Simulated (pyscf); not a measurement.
PySCF, gas phase, ωB97X-D3(BJ)/def2-SVP geometries.

Problem. Estimate by transition-state theory the rate constant of H₂N–AlH–Cl + H₂ → H₂Al–Cl + NH₃ (singlet surface; Al–N, H–H broken, Al–H, H–N formed) at 1200 K, with ωB97M-D3(BJ)/def2-TZVP energies (ideal gas, 1 atm, RRHO with modes under 100 cm⁻¹ raised to 100, one conformer, R ln 2 for chiral ones without a mode under 150 cm⁻¹; no tunnelling).

Solution. The electronic barrier is 20.2 kcal/mol and the thermal terms add +37.1, so ΔG‡ = 57.3 kcal/mol. With k_BT/h = 2.50e+13 s⁻¹ and RT = 2.385 kcal/mol, and a volume of 1.64e-19 cm³ per molecule at 1 atm, k = 1.5e-16 cm³ molecule⁻¹ s⁻¹. Wigner's tunnelling factor for 1295i cm⁻¹ would be 1.10. A shift of 1 kcal/mol in the barrier changes k by a factor 1.5. On the product side the descent ends in an adduct with a Al–N contact, 34.4 kcal/mol under the separated species and 34.3 kcal/mol under the saddle at ωB97X-D3(BJ)/def2-TZVP. What is counted as broken (Al–N) persists as a longer contact in the product adduct; parting that adduct is a step of its own. At the saddle there is also a short Al–H contact that neither side keeps. One saddle was located; it need not be the lowest between these sides.
